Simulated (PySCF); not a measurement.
**C2H2F2 (SMILES F/C=C\F) at 6 levels**

Aim: a comparison of 6 runs (B3LYP/6-31G*, B2PLYP/6-311+G**, M06-L/6-311+G**, PBE0/6-311+G**, revPBE/6-311+G**, wB97X/6-311+G**) of C2H2F2. 

The calculation is run with PySCF 2.14.0.

3 further runs of the same task are left out: 3 set aside as unsound or not needed.

## (1) Starting point

The species is C2H2F2 (6 atoms), meant as a singlet with charge 0. SMILES: `F/C=C\F`. One bond was lengthened or shortened from a relaxed shape.

Bond lengths: F1–C2 1.335 Å, C2–C3 1.717 Å, C3–F4 1.335 Å, C2–H5 1.079 Å, C3–H6 1.078 Å. Angles: F1–C2–C3 123.7°, C2–C3–F4 123.7°, F1–C2–H5 113.2°, C3–C2–H5 123.0°, C2–C3–H6 123.2°, F4–C3–H6 113.1°.

## (2) A single-point energy at B3LYP/6-31G(d) (spherical functions) (run 1)

run.py

```python
from pyscf import gto, dft

system = gto.M(
    atom=[
    ('F', (0.412156, -0.851100, -1.850299)),
    ('C', (0.625006, 0.012540, -0.855169)),
    ('C', (-0.327390, 0.076410, 0.572410)),
    ('F', (-1.362570, -0.733090, 0.808990)),
    ('H', (1.459446, 0.672440, -1.035239)),
    ('H', (-0.147270, 0.778580, 1.370930)),
],
    max_memory=1860,
    verbose=3,
    charge=0,
    spin=0,
    basis='6-31g*',
)

myscf = dft.RKS(system)
myscf.xc = 'b3lyp'
myscf.grids.level = 5
myscf.conv_tol = 1e-10
myscf.kernel()
if not myscf.converged:
    myscf = myscf.newton().run(myscf.mo_coeff, myscf.mo_occ)

etot = myscf.e_tot
print(f'total energy: {etot:.8f} hartree')
```

Launch:

```console
$ OMP_NUM_THREADS=1 python run.py
```

Standard output:

```text
converged SCF energy = -276.946376520541
total energy: -276.94637652 hartree
```

Run time: 9 s. Hardware: 1 thread of Arm Neoverse V1, shared host; peak memory 0.32 GiB.

## (3) The energy at B2PLYP/6-311+G(d,p) (run 2)

input.py

```python
from pyscf import gto, dft, mp

molecule = gto.M(
    atom='''
F      0.412156    -0.851100    -1.850299
C      0.625006     0.012540    -0.855169
C     -0.327390     0.076410     0.572410
F     -1.362570    -0.733090     0.808990
H      1.459446     0.672440    -1.035239
H     -0.147270     0.778580     1.370930
''',
    charge=0,
    max_memory=1860,
    basis='6-311+g**',
    verbose=3,
)

mf = dft.RKS(molecule)
mf.xc = '0.53*HF + 0.47*B88, 0.73*LYP'
mf.conv_tol = 1e-10
mf.grids.level = 5
mf.kernel()
if not mf.converged:
    mf = mf.newton().run(mf.mo_coeff, mf.mo_occ)

pt = mp.MP2(mf, frozen=4).run()
e_final = mf.e_tot + 0.27 * pt.e_corr
print('PT2 part  %.8f' % (0.27 * pt.e_corr))
print(f'total energy: {e_final:.8f} hartree')
```

Launch:

```console
$ OMP_NUM_THREADS=1 python input.py
```

Standard output:

```text
converged SCF energy = -276.595250883255
E(RMP2) = -277.488406765171  E_corr = -0.893155881916537
E(SCS-RMP2) = -277.465011980145  E_corr = -0.869761096889613
PT2 part  -0.24115209
total energy: -276.83640297 hartree
```

It took 18 s on 1 thread of Arm Neoverse V1, shared host; peak memory 0.5 GiB.

Run 3 isn't shown in full; the table further down has it.

## (4) A single-point energy at PBE0/6-311+G(d,p) (run 4)

run.py

```python
from pyscf import gto, dft

system = gto.M(
    atom='''
F      0.778862    -1.608346    -3.496558
C      1.181090     0.023697    -1.616035
C     -0.618677     0.144394     1.081698
F     -2.574884    -1.385339     1.528770
H      2.757953     1.270727    -1.956318
H     -0.278300     1.471303     2.590682
''',
    verbose=3,
    unit='bohr',
    basis='6-311+g**',
    spin=0,
    max_memory=1860,
)

mf = dft.RKS(system)
mf.xc = 'pbe0'
mf.conv_tol = 1e-10
mf.grids.level = 5
mf.kernel()
if not mf.converged:
    mf = mf.newton().run(mf.mo_coeff, mf.mo_occ)

e_final = mf.e_tot
print('Final energy', e_final)
```

Launch:

```console
$ OMP_NUM_THREADS=1 python run.py
```

Standard output:

```text
converged SCF energy = -276.758348540409
Final energy -276.758348540409
```

Run time: 23 s. Hardware: 1 thread of Arm Neoverse V1, shared host; peak memory 0.5 GiB.

Run 5 isn't shown in full; the table further down has it.

## (5) A single-point energy at wB97X/6-311+G(d,p) (run 6)

run.py

```python
from pyscf import gto, dft

system = gto.M(
    atom='''
F        0.412156      -0.851100      -1.850299
C        0.625006       0.012540      -0.855169
C       -0.327390       0.076410       0.572410
F       -1.362570      -0.733090       0.808990
H        1.459446       0.672440      -1.035239
H       -0.147270       0.778580       1.370930
''',
    verbose=3,
    charge=0,
    basis='6-311+g**',
    max_memory=1860,
)

myscf = dft.RKS(system)
myscf.xc = 'wb97x'
myscf.conv_tol = 1e-10
myscf.grids.level = 5
myscf.kernel()
if not myscf.converged:
    myscf = myscf.newton().run(myscf.mo_coeff, myscf.mo_occ)

e_tot = myscf.e_tot
print('E(%s) = %.9f' % ('WB97X', e_tot))
```

Launch:

```console
$ OMP_NUM_THREADS=1 python run.py
```

Standard output:

```text
converged SCF energy = -276.972116199128
E(WB97X) = -276.972116199
```

It took 26 s on 1 thread of Arm Neoverse V1, shared host; peak memory 0.5 GiB.

## (6) The series

| run | level | frozen core orbitals | energy (Eh) | dipole moment (D) | HOMO energy (eV) | LUMO energy (eV) | wall time |
| --- | --- | --- | --- | --- | --- | --- | --- |
| 1 | B3LYP/6-31G* (spherical functions) | – | -276.946377 | 1.94 | -5.71 | -1.15 | 9 s |
| 2 | B2PLYP/6-311+G** | 4 | -276.836403 | 2.46 | -7.44 | -0.38 | 18 s |
| 3 | M06-L/6-311+G** | – | -277.004914 | 2.05 | -5.59 | -2.38 | 44 s |
| 4 | PBE0/6-311+G** | – | -276.758349 | 2.23 | -6.55 | -1.64 | 23 s |
| 5 | revPBE/6-311+G** | – | -276.975601 | 1.97 | -5.36 | -2.40 | 21 s |
| 6 | wB97X/6-311+G** | – | -276.972116 | 2.33 | -8.80 | 0.50 | 26 s |

## (7) Outcome

| quantity | value |
| --- | --- |
| run 6: total energy | -276.97212 Eh |
| run 6: dipole moment | 2.33 D |
| run 6: HOMO energy | -8.80 eV |
| run 6: LUMO energy | 0.50 eV |
| run 6: HOMO–LUMO gap | 9.30 eV |

In words: The dipole moment (its size) runs from 1.94 D (B3LYP/6-31G*) to 2.46 D (B2PLYP/6-311+G**). The two ends differ in method and basis. A double hybrid's value is that of its SCF part. The HOMO–LUMO gap runs from 2.96 eV (revPBE/6-311+G**) to 9.30 eV (wB97X/6-311+G**). Totals of different functionals can't be ranked against each other. All runs together took 2.3 min, the longest 44 s.
